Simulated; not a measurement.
The input, for the program:

```yaml
crystal:
  periodic: [false, false, false]
  atoms:
    - {symbol: Mg, position_ang: [0.000000, 0.000000, -0.111588]}
    - {symbol: H, position_ang: [0.000000, 1.365799, 1.345387]}
    - {symbol: H, position_ang: [0.000000, -1.365799, 1.345387]}
basis:
  gaussian: {orbitals: def2-SVP}
magnetization: {spin_polarized: false, initial_magnetization: 2}
correlation: {method: sc_nevpt2, electrons: valence, active_space: {window: {electrons: 4, orbitals: 6}}}
```

```sh
$ dft run in.yaml --threads 1 --pin off --events-out ev --progress --plain --max-ram 2393MiB
```

Log:

```
246 factors; integrals over basis functions are off by at most 5.2e-4 eV
mean field evaluation 1: about -5456.8114 eV, gradient 4.2e0 eV
mean field evaluation 2: about -5456.8215 eV, gradient 4.2e0 eV
mean field evaluation 4: about -5457.0837 eV, gradient 4.1e-1 eV
mean field evaluation 8: about -5457.0949 eV, gradient 1.3e-2 eV
mean field evaluation 16: about -5457.0949 eV, gradient 1.7e-4 eV
mean field evaluation 32: about -5457.0776 eV, gradient 3.3e-1 eV
mean field -5457.28129060 eV, -200.5513883515 hartree, gradient 2.9e-6 eV, S^2 2.000000; 4 other end points of the search recorded, 0 dependent functions left out
reference -5457.09494516 eV, -200.5445402827 hartree; 8, 6 occupied and 20, 22 virtual orbitals, 246 factors
state -5458.31230826 eV, -200.5892775516 hartree
state -5458.31230826 eV, -200.5892775516 hartree; corrected -5458.81575248 eV, -200.6077787855 hartree
Total energy: -5458.81575248 eV, -200.6077787855 hartree
```

Ran on 1 thread of INTEL XEON PLATINUM 8581C, shared host: 0.39 s wall, 0.09 GiB peak host memory.

Hardware: one thread of Intel Xeon Platinum 8581C. The machine was shared, and the program was a development build.
